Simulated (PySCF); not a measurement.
Atom-mapped SMILES (the numbers label the heavy atoms): `[CH:1]#[C:2][C:3]#[C:4][C:5]#[N:6]` (H(Xn): hydrogen on atom n).

All values are calculated (PySCF 2.14.0 with density-fitted response routines): geometry from PBE0-D3(BJ)/def2-TZVP, B97-2/pcSseg-2 with gauge-including orbitals. Non-relativistic Hamiltonian, one computed conformer, isolated molecule.

Referencing at the same level of theory: 13C (185.38 ppm), 1H (31.64 ppm) vs TMS; NH3 for 15N (261.75 ppm).

| atoms | nucleus | count | δ (ppm) |
| --- | --- | --- | --- |
| C4 | 13C | 1 | 52.8 |
| C3 | 13C | 1 | ? |
| H(C1) | 1H | 1 | 1.49 |
| C1 | 13C | 1 | 73.0 |
| C2 | 13C | 1 | ? |
| C5 | 13C | 1 | 111.9 |
| N6 | 15N | 1 | 298.0 |

**Question.** Estimate the values marked ?.

**Answer.** 
- C2: 71.6 ppm, alkyne carbon; sp carbons lie upfield of alkene carbons because the cylindrical π system leaves one tensor component strongly shielded
- C3: 69.4 ppm, alkyne carbon; sp carbons lie upfield of alkene carbons because the cylindrical π system leaves one tensor component strongly shielded

Shifts are as computed. Against solution values, carbons near 30 ppm lie about +3 ppm off and those near 130 ppm about +7 ppm. Of 1211 compounds with measured shifts, 218 miss one by over three times the rms of a fit or turn the order of signals round; such compounds aren't used in these exercises. Experimental scales use liquid or dissolved standards, which lie at an offset from isolated NH3 (liquid NH3: subtract about 20 ppm). Unscaled 15N shifts of sp2 nitrogen come out 20 to 40 ppm too high even then.

Timing: the B97-2/pcSseg-2 NMR shielding run behind this (7 atoms in its input) needed 12 s on one thread of Intel Xeon 6975P-C, with a peak memory of 0.8 GiB. The host was shared with other jobs.
